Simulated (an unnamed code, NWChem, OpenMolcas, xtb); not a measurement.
Worked example: C4H8 → C4H6 + H2

Species: C4H8 (cyclobutane) `C1CCC1`, singlet; C4H6 (cyclobutene) `C1=CCC1`, singlet; H2 (hydrogen), singlet. 

Shapes, held fixed at every level: PBE0-D4/def2-TZVP. Programs: unnamed code, NWChem 7.3.0, OpenMolcas 26.06, xtb 6.7.1. A level may come from different programs for different species; with the same settings they agree closely. The zero-point and thermal change to 298 K, harmonic and unscaled (PBE0-D4/def2-TZVP), is -29.5 kJ/mol.

At CCSD(T)/CBS estimate; 1 Eh = 2625.50 kJ/mol:

| species | energy (Eh) |
| --- | --- |
| C4H8 | -156.997923 |
| C4H6 | -155.759742 |
| H2 | -1.175441 |

Work out ΔH(298 K) of the reaction at this level.


1. Products less reactants: (-155.759742) + (-1.175441) − [(-156.997923)] = 0.062740 Eh = +164.7 kJ/mol.
2. With the thermal change: +164.7 + (-29.5) = +135.2 kJ/mol.

Other levels give +132.3 (B2PLYP/def2-TZVPP) to +152.0 kJ/mol (r2SCAN0-D4/def2-TZVPP). No measured value is set beside it here. The CBS estimate extrapolates MP2 from def2-TZVPP and def2-QZVPP and adds CCSD(T) − MP2 in the triple-zeta set or, for some species, extrapolates the CCSD(T) correlation energy itself, cores frozen; for H2 it overshoots the exact energy by about 1 mEh.

The unnamed code was a development build.
